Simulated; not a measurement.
Input (CCSD(T)/STO-3G):

Input:
```yaml
crystal:
  periodic: [false, false, false]
  atoms:
    - {symbol: O, position_ang: [-1.26170112, 0.44861239, -0.01279754]}
    - {symbol: S, position_ang: [-0.01151049, -0.41288437, -0.00531408]}
    - {symbol: O, position_ang: [1.28472211, 0.37715635, 0.02342570]}
basis:
  gaussian:
    orbitals: STO-3G
total_charge: -1
magnetization: {spin_polarized: true, initial_magnetization: 1}
correlation: {method: ccsd_t, electrons: outside_noble_gas}
```

Output:

```
WARN dft: RAYON_NUM_THREADS=1 ignored (pool sized by the plan → 1); use --threads N
Functional definition: HF
integrals: 0.00 GiB planned
241 factors; integrals over basis functions are off by at most 1.3e-5 eV
mean field: 0.05 GiB planned
mean field evaluation 1: about -14705.0446 eV, gradient 1.8e1 eV
mean field evaluation 2: about -14705.1409 eV, gradient 1.8e1 eV
mean field evaluation 4: about -14707.9181 eV, gradient 9.7e-1 eV
mean field evaluation 8: about -14707.9326 eV, gradient 4.1e-2 eV
mean field evaluation 16: about -14707.9309 eV, gradient 4.4e-5 eV
mean field evaluation 32: about -14705.0438 eV, gradient 1.8e1 eV
mean field evaluation 64: about -14706.8835 eV, gradient 2.2e0 eV
mean field evaluation 96: about -14707.2183 eV, gradient 1.2e0 eV
mean field evaluation 128: about -14706.6961 eV, gradient 2.1e0 eV
mean field evaluation 160: about -14706.4534 eV, gradient 9.1e-2 eV
mean field evaluation 192: about -14706.4500 eV, gradient 2.3e-1 eV
mean field evaluation 224: about -14707.9309 eV, gradient 3.4e-3 eV
mean field evaluation 256: about -14707.9322 eV, gradient 7.2e-2 eV
mean field evaluation 288: about -14707.9309 eV, gradient 5.5e-6 eV
mean field -14708.11375638 eV, -540.5132110293 hartree, gradient 2.1e-6 eV, S^2 0.753561; 13 other end points of the search recorded, 0 dependent functions left out
determinant -14708.11375638 eV, -540.5132110293 hartree, with singles and doubles -14711.02985918 eV, -540.6203758306 hartree
determinant -14707.93088702 eV, -540.5064907042 hartree, with singles and doubles -14711.07980769 eV, -540.6222114046 hartree
determinant -14706.95773909 eV, -540.4707281776 hartree, with singles and doubles -14708.86115542 eV, -540.5406774376 hartree
determinant -14706.45009850 eV, -540.4520727300 hartree, with singles and doubles -14709.00860689 eV, -540.5460961790 hartree
determinant -14706.07030427 eV, -540.4381155494 hartree, with singles and doubles -14708.51578375 eV, -540.5279852628 hartree
determinant -14708.11375638 eV, -540.5132110293 hartree, with singles and doubles -14711.05620671 eV, -540.6213440845 hartree
determinant -14707.93088702 eV, -540.5064907042 hartree, with singles and doubles -14711.07749863 eV, -540.6221265483 hartree
7 core orbitals not correlated
reference -14707.93088702 eV, -540.5064907042 hartree; 10, 9 occupied and 2, 3 virtual orbitals, 241 factors
second order -2.58669251 eV of doubles, -0.00000000 eV of singles
coupled cluster: 0.04 GiB planned
coupled cluster: 0.04 GiB planned
cycle   1  -2.62753948 eV  change   -6.4e-1 eV  update   7.5e-2
cycle   2  -3.09372242 eV  change   -4.7e-1 eV  update   3.9e-2
cycle   3  -3.12329716 eV  change   -3.0e-2 eV  update   1.5e-2
cycle   4  -3.14384050 eV  change   -2.1e-2 eV  update   5.1e-3
cycle   5  -3.14892056 eV  change   -5.1e-3 eV  update   2.1e-3
cycle   6  -3.14486528 eV  change    4.1e-3 eV  update   7.8e-4
cycle   7  -3.14809173 eV  change   -3.2e-3 eV  update   3.5e-4
cycle   8  -3.14608401 eV  change    2.0e-3 eV  update   1.6e-4
cycle   9  -3.14671256 eV  change   -6.3e-4 eV  update   7.1e-5
cycle  10  -3.14659954 eV  change    1.1e-4 eV  update   3.1e-5
cycle  11  -3.14661285 eV  change   -1.3e-5 eV  update   1.3e-5
cycle  12  -3.14661348 eV  change   -6.3e-7 eV  update   4.8e-6
perturbative correction -0.16373605 eV, -0.0060171888 hartree
WARN: these amplitudes may be one of several solutions (largest doubles amplitude 0.11, level shift 7.10 eV)
Total energy: -14711.24123655 eV, -540.6281438057 hartree
```
